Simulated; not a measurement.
Stretching the O1–H2 bond in H2O (SMILES O) (multiplicity 1 held, fragments rigid). Energies count from the point at 0.963 Å.
Geometry at that point (charge 0, multiplicity 1):
```csv
atom,x (Å),y (Å),z (Å)
O,-0.0006,0.1169,0.0000
H,-0.7628,-0.4711,0.0000
H,0.7672,-0.4639,0.0000
```

R- and RO- levels are restricted; in cc, def2 and unpolarised 6-31G sets they are followed outwards from rest. U- levels take the lowest unrestricted solution at each point, which mixes spins at long bonds. Active spaces are followed from a long bond inwards. Curves can end on different states.

Cores are frozen in the correlated methods.

Programs: an electronic-structure code. Values without a source in brackets are computed.

Problem. What energy at R = 3.081 Å does R-HF/cc-pVTZ give?

Solution. 930 kJ/mol

Problem. What is the computed energy at R = 3.081 Å (U-MP2/cc-pVTZ)?

Solution. 524 kJ/mol

Problem. Estimate the energy at R = 3.081 Å that FIC-MRCISD+Q on CASSCF(2,2)/cc-pVTZ returns for this input.

Solution. 505 kJ/mol

Doubts at one or more of the structures used: a restricted determinant that unrestricted orbitals would lower (R-HF/cc-pVTZ); a spin-contaminated determinant (U-MP2/cc-pVTZ).
